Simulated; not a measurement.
**One elementary step**

Start structure (C3H4O2, closed shell), relaxed at PBE0-D4/def2-TZVP:

```xyz
9
angstrom
H -0.9671 -2.2374 1.1718
O -1.0822 -1.2800 1.0941
C -0.1264 -0.8476 0.2516
C -0.2048 0.6143 0.0551
C 0.6553 1.2306 -0.7433
O 0.6734 -1.5872 -0.2580
H -0.9865 1.1431 0.5876
H 1.4229 0.6628 -1.2576
H 0.6154 2.3014 -0.9012
```

The step: C₃H₄O₂ (C=CC(=O)O) → C₃H₄O₂ (C=CC(=O)O); bonds formed: H1–O6; bonds broken: H1–O2. Basis: def2-TZVPP and def2-QZVPP; cores frozen in the correlated methods. Extrapolation: Hartree–Fock as exp(−7.88 √X), correlation as X^−2.97. Energies below are by CCSD(T) at an estimated basis limit (MP2 extrapolated from triple and quadruple zeta, plus CCSD(T) − MP2 in triple zeta).

**Question.** What are the electronic barrier and the energy of the step, from the start structure to the end structure? (To be estimated.)

**Answer.** The calculation gives: Barrier 1.513 eV; step energy 0.010 eV (uphill); reverse barrier, their difference, 1.503 eV. Barrier and step energy count from the start structure, the reverse barrier from the end structure.

The saddle point: One imaginary mode of 1899i cm⁻¹.
```json
{"pair": "H1–O6", "start (Å)": "2.27", "saddle (Å)": "1.29", "end (Å)": "0.97"}
{"pair": "H1–O2", "start (Å)": "0.97", "saddle (Å)": "1.29", "end (Å)": "2.26"}
```

Zero-point energy (harmonic, PBE0-D4): ZPE is 1.843 eV at the start and 1.719 eV at the saddle, so the barrier goes from 1.513 to 1.389 eV.

First-order rate constant out of the start structure at 298 K by transition-state theory, with harmonic vibrational free energies alone and no tunnelling: ΔA‡ = 1.390 eV, so k = (kB T/h) exp(−ΔA‡/kB T) ≈ 10^-11 s⁻¹ (an order of magnitude at best: rotation, the number of equivalent paths and anharmonicity are left out).

T1 diagnostic: at most 0.020. The restricted Hartree–Fock reference is unstable towards an unrestricted one at one or more of these structures.

For scale, one of the runs: CCSD(T)/def2-TZVPP, 211 basis functions, launched by `dft run in.yaml --threads 4 --pin off --events-out ev --progress --plain --max-ram 9574MiB`. Hardware: 4 CPU threads of an Arm Neoverse V2, shared host. Wall time 61 s; peak host memory 3.2 GiB.
